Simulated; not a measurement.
Input file for C3H2O (`C=C=C=O`):

```yaml
crystal:
  periodic: [false, false, false]
  atoms:
    - {symbol: C, position_ang: [-0.398892, 0.966925, -0.064239]}
    - {symbol: C, position_ang: [0.074818, -0.192585, 0.345191]}
    - {symbol: C, position_ang: [0.566437, -1.359282, 0.095614]}
    - {symbol: O, position_ang: [1.014224, -2.432196, 0.054870]}
    - {symbol: H, position_ang: [-0.483190, 1.227154, -1.119223]}
    - {symbol: H, position_ang: [-0.731197, 1.725883, 0.641488]}
basis:
  gaussian: {orbitals: def2-SVP}
correlation: {method: ccsd_t}
```

```sh
$ dft run in.yaml --threads 2 --pin off --events-out ev --progress --plain --max-ram 4352MiB
```

Log, shortened:

```
Functional definition: HF
668 factors; integrals over basis functions are off by at most 1.2e-3 eV
mean field evaluation 1: about -5151.4766 eV, gradient 2.9e1 eV
mean field evaluation 2: about -5151.4841 eV, gradient 3.0e1 eV
mean field evaluation 4: about -5153.5244 eV, gradient 4.2e0 eV
mean field evaluation 8: about -5153.5776 eV, gradient 1.7e-1 eV
mean field evaluation 16: about -5153.5612 eV, gradient 1.5e0 eV
mean field -5153.57792723 eV, -189.3904956052 hartree, gradient 1.6e-6 eV, S^2 0.000000; 0 other end points of the search recorded, 0 dependent functions left out; unrestricted orbitals would lower it
4 core orbitals not correlated: weight in the atoms' cores, before any rotation towards them, 1.000 or more for the frozen orbitals, at most 0.000 for the correlated occupied ones
reference -5153.57792723 eV, -189.3904956052 hartree; 10, 10 occupied and 52, 52 virtual orbitals, 668 factors
second order -15.23061437 eV of doubles, -0.00000000 eV of singles
cycle   1  -15.02560381 eV  change    2.1e-1 eV  update   1.3e-1
cycle   2  -15.54020730 eV  change   -5.1e-1 eV  update   4.7e-2
cycle   3  -15.70340374 eV  change   -1.6e-1 eV  update   2.3e-2
cycle   4  -15.70283420 eV  change    5.7e-4 eV  update   6.5e-3
cycle   5  -15.70218563 eV  change    6.5e-4 eV  update   3.3e-3
cycle   6  -15.70362292 eV  change   -1.4e-3 eV  update   1.1e-3
cycle   7  -15.70367938 eV  change   -5.6e-5 eV  update   6.0e-4
cycle   8  -15.70354930 eV  change    1.3e-4 eV  update   1.7e-4
cycle   9  -15.70364542 eV  change   -9.6e-5 eV  update   7.6e-5
cycle  10  -15.70364499 eV  change    4.2e-7 eV  update   2.3e-5
perturbative correction -0.71164991 eV, -0.0261526519 hartree
Total energy: -5169.99322214 eV, -189.9937465664 hartree
```

Run time 1.4 s (2 threads of an AMD EPYC 7R32 on a shared host); peak host memory 0.18 GiB.

Correlation energy per correlated electron: -0.821 eV. T1 diagnostic: 0.0192.
